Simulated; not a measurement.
Rb3Cd: from a trial structure to a relaxed crystal

Computed with DFT PBE, scalar-relativistic, plane waves, PAW. Cutoff 420 eV, Γ-centred k mesh, Gaussian smearing, no spin polarisation in the final step.

The start puts Rb3Cd on the A15 structure type (Pm-3n, No. 223), with Cd in place of Si, Rb in place of Cr, at a guessed volume.

```
Rb Cd
1.0
     7.82069    0.00000    0.00000
     0.00000    7.82069    0.00000
     0.00000    0.00000    7.82069
Rb Cd
6 2
Direct
  0.00000 0.50000 0.25000
  0.00000 0.50000 0.75000
  0.25000 0.00000 0.50000
  0.75000 0.00000 0.50000
  0.50000 0.75000 0.00000
  0.50000 0.25000 0.00000
  0.00000 0.00000 0.00000
  0.50000 0.50000 0.50000
```

Steps on the 6×6×6 mesh (8 atoms). 4 of 4 steps are shown, and the free energy counts from the last. Trial steps that were taken back and renewals of the plane-wave basis can be among the rows.

| step | ΔF (meV/atom) | V (Å³/atom) | P (GPa) |
| --- | --- | --- | --- |
| 1 | 3.0 | 59.79 | 0.26 |
| 2 | 2.2 | 60.33 | 0.22 |
| 3 | 0.1 | 63.40 | 0.02 |
| 4 | 0.0 | 63.40 | 0.02 |

A final relaxation ran on a 6×6×6 mesh. The relaxed crystal, Pm-3n (No. 223):

Space group Pm-3n (No. 223). a = 7.975 Å, b = 7.975 Å, c = 7.975 Å, α = 90.00°, β = 90.00°, γ = 90.00°
```json
{"atom": "Rb", "site": "6c", "symmetry": "-4m.2", "x": "0.0000", "y": "0.5000", "z": "0.2500"}
{"atom": "Cd", "site": "2a", "symmetry": "m-3.", "x": "0.0000", "y": "0.0000", "z": "0.0000"}
```

```json
{"Volume per atom": "63.40 Å³", "Density": "2.41 g/cm³", "Energy over the elements": "0.06 eV/atom", "Gap on the 6×6×6 mesh": "0 eV (a metal)"}
```

The zero of energy is the elements' standard structures at the same level; no fitted shifts are applied.

The final run used a 6×6×6 mesh on its 8-atom cell and 0.10 eV smearing. The k mesh leaves about 4 meV/atom of noise in metals.

A structure relaxed within its symmetry needn't be a true minimum.

Cost: 3 runs of about 2.3 core-minutes in all, on Intel Xeon 6975P-C (Granite Rapids) (shared hosts).